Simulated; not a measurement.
A run for the program: R-BLYP/def2-TZVPPD on BF3 (SMILES FB(F)F). Files ending in .json are basis or fitting sets from the Basis Set Exchange.

Input:
```yaml
crystal:
  periodic: [false, false, false]
  atoms:
    - {symbol: F, position_ang: [-0.55505574, -1.01569417, 0.57119223]}
    - {symbol: B, position_ang: [-0.06718219, 0.21498355, 0.94590464]}
    - {symbol: F, position_ang: [-0.79610066, 1.27626708, 0.45882683]}
    - {symbol: F, position_ang: [1.29214650, 0.34956323, 0.78141550]}
basis:
  gaussian:
    orbitals: def2-TZVPPD.json
hamiltonian:
  xc: {name: BLYP}
scf: {lower_state_search: off}
```

It printed:

```
WARN dft: RAYON_NUM_THREADS=4 ignored (pool sized by the plan → 4); use --threads N
Functional definition: BLYP
these checks for a lower state are left out or cut short: stability, starts, cluster_reference, orbital_swaps, neighbouring_geometries, increment
integrals: 0.05 GiB planned
756 factors; their error is unknown
mean field: 0.48 GiB planned
mean field evaluation 1: about -8829.9949 eV, gradient 5.6e1 eV
mean field evaluation 2: about -8814.3262 eV, gradient 1.2e2 eV
mean field evaluation 4: about -8834.1396 eV, gradient 1.7e0 eV
mean field evaluation 8: about -8834.1432 eV, gradient 4.3e-2 eV
mean field evaluation 16: about -8834.1398 eV, gradient 6.2e-6 eV
mean field -8834.13981122 eV, -324.6486500675 hartree, gradient 6.1e-6 eV, S^2 0.000000; 0 other end points of the search recorded, 0 dependent functions left out
reference -8834.14014071 eV, -324.6486621759 hartree; 16, 16 occupied and 141, 141 virtual orbitals, 756 factors
Total energy: -8834.14014071 eV, -324.6486621759 hartree
Checks for a lower state left out: stability, starts, cluster_reference, orbital_swaps, neighbouring_geometries, increment
```

The run converged.

Cost: roughly 1.9 core-seconds.
